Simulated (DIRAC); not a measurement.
**CH+, run twice**

Wanted: a single-point energy of CH+, OLYP/dyall-v2z (Levy-Leblond, uncontracted yes).

Program for the calculation: DIRAC 26.1 (patched).

## (1) The molecule

The species is CH+ (2 atoms), meant as a singlet with charge +1. The shape was relaxed beforehand at PBE0/sfX2C.

Bond lengths: C1–H2 1.145 Å.

## (2) Try one

mol.xyz reads:

```xyz
2
CH
C       0.00000000      0.00000000      0.00000000
H       0.05000000      0.05000000      0.05000000
```

scf.inp reads:

```
**DIRAC
.TITLE
 CH
.WAVE FUNCTION
.PROPERTIES
**HAMILTONIAN
.LEVY-LEBLOND
.DFT
OLYP
**INTEGRALS
*READIN
.UNCONTRACT
**WAVE FUNCTION
.SCF
*SCF
.MAXITR
 50
**PROPERTIES
.DIPOLE
**MOLECULE
*BASIS
.DEFAULT
dyall.v2z
*CHARGE
.CHARGE
 1
**END OF INPUT
```

Command:

```sh
$ pam --inp=scf.inp --mol=mol.xyz --noarch --mw=122 --aw=276
```

Standard output:

```text
[...]
   for large components
[...]
 Ordinary (field-free non-relativistic) Hamiltonian integrals not calculated.
[...]
Full group is:  C(oo,v)
Represented as: C2v
[...]
 * Kohn-Sham calculation using the xc functional: OLYP
[...]
   Total charge of atoms =   7
[...]
 * Number of fermion irreps: 1
[...]
 WARNING : linear symmetry is not implemented for spinfree yet
           continue calculation in lower symmetry
[...]
It.    1     4.893572418399      0.00D+00  0.00D+00  0.00D+00               0.00468200s   Atom. scrpot
[...]
It.    9    -13.74889324023      1.63D-13  8.22D-08  5.87D-08   DIIS   7    0.06500000s   LL
[...]
* Convergence after    9 iterations.
[...]
                                   TOTAL ENERGY
                                   ------------
   Charge of molecule : 1
   Electronic energy                        :    -50.411365835019375
   Other contributions to the total energy
   Nuclear repulsion energy                 :     36.662472594791240
[...]
   Total energy                             :    -13.748893240228135
[...]
  * Closed shell, f = 1.0000
   -13.35719528255  ( 2)       -1.10672871668  ( 2)       -0.76991829555  ( 2)
  * Virtual eigenvalues, f = 0.0000
    -0.21161717259  ( 2)       -0.12682996446  ( 2)        0.15852340046  ( 2)        0.49216248675  ( 2)        0.66963940214  ( 2)
     0.70022469483  ( 2)        0.88551340847  ( 2)        1.88585271467  ( 2)        2.35018406931  ( 2)        4.42884999100  ( 2)
[...]
* HOMO - LUMO gap:
    E(LUMO) :    -0.75511069 au (symmetry B1 )
  - E(HOMO) :    -0.76991830 au (symmetry A1 )
  ------------------------------------------
    gap     :     0.01480761 au
[...]
* Dipole moment:
          Electronic               Nuclear                  Total
          contribution             contribution             contribution
----------------------------------------------------------------------------
x         0.00000000 Debye         0.00000000 Debye         0.00000000 Debye
y         0.00000000 Debye         0.00000000 Debye         0.00000000 Debye
z         0.00393945 Debye        -0.19036915 Debye        -0.18642970 Debye
----------------------------------------------------------------------------
[...]
```

Wall time 0.76 s (1 thread of Arm Neoverse V2, shared host).

## (3) Diagnosis

It ran to the end. The result can't be trusted all the same.

What is wrong: two atoms lie on top of or far too near each other. As the program read them, the closest atoms are 0.09 Å apart, against 1.14 Å in the sound input.

## (4) The mended input

CH.xyz reads:

```xyz
2
CH
C       0.00000000      0.00000000      0.00000000
H       0.00000000      0.00000000      1.14472609
```

dft.inp reads:

```
**DIRAC
.TITLE
 CH OLYP
.WAVE FUNCTION
.PROPERTIES
**HAMILTONIAN
.LEVY-LEBLOND
.DFT
OLYP
**INTEGRALS
*READIN
.UNCONTRACT
**WAVE FUNCTION
.SCF
**PROPERTIES
.DIPOLE
**MOLECULE
*BASIS
.DEFAULT
dyall.v2z
*CHARGE
.CHARGE
 1
**END OF INPUT
```

Command:

```sh
$ pam --inp=dft.inp --mol=CH.xyz --noarch --mw=122 --aw=276
```

Standard output:

```text
[...]
   for large components
[...]
 Ordinary (field-free non-relativistic) Hamiltonian integrals not calculated.
[...]
Full group is:  C(oo,v)
Represented as: C2v
[...]
 * Kohn-Sham calculation using the xc functional: OLYP
[...]
   Total charge of atoms =   7
[...]
 * Number of fermion irreps: 1
[...]
 WARNING : linear symmetry is not implemented for spinfree yet
           continue calculation in lower symmetry
[...]
It.    1    -19.67670757190      0.00D+00  0.00D+00  0.00D+00               0.00460900s   Atom. scrpot
[...]
It.   10    -38.08039133205     -2.77D-13  5.11D-08  1.69D-08   DIIS   8    0.06500000s   LL
[...]
* Convergence after   10 iterations.
[...]
                                   TOTAL ENERGY
                                   ------------
   Charge of molecule : 1
   Electronic energy                        :    -40.854035866758444
   Other contributions to the total energy
   Nuclear repulsion energy                 :      2.773644534706114
[...]
   Total energy                             :    -38.080391332052329
[...]
  * Closed shell, f = 1.0000
   -10.53464879009  ( 2)       -0.99109668373  ( 2)       -0.67008792028  ( 2)
  * Virtual eigenvalues, f = 0.0000
    -0.25782546601  ( 2)       -0.08203075578  ( 2)       -0.07281493407  ( 2)        0.12828372009  ( 2)        0.69880879766  ( 2)
     0.72892074686  ( 2)        0.81071727370  ( 2)        1.08896616240  ( 2)        1.56367621785  ( 2)        2.13843104831  ( 2)
[...]
* HOMO - LUMO gap:
    E(LUMO) :    -0.58481424 au (symmetry B2 )
  - E(HOMO) :    -0.67008792 au (symmetry A1 )
  ------------------------------------------
    gap     :     0.08527368 au
[...]
* Dipole moment:
          Electronic               Nuclear                  Total
          contribution             contribution             contribution
----------------------------------------------------------------------------
x         0.00000000 Debye         0.00000000 Debye         0.00000000 Debye
y         0.00000000 Debye         0.00000000 Debye         0.00000000 Debye
z        -0.78247483 Debye         2.51632958 Debye         1.73385475 Debye
----------------------------------------------------------------------------
[...]
```

Run time: 0.82 s. Hardware: 1 thread of Arm Neoverse V2, shared host.

## (5) What came out

Level: OLYP/dyall-v2z (Levy-Leblond, uncontracted yes).

| quantity | value |
| --- | --- |
| total energy | -38.08039 Eh |
| HOMO energy | -18.23 eV |
| LUMO energy | -15.91 eV |
| HOMO–LUMO gap | 2.32 eV |

What this shows: The first attempt's energy was +662.094 eV off this one.
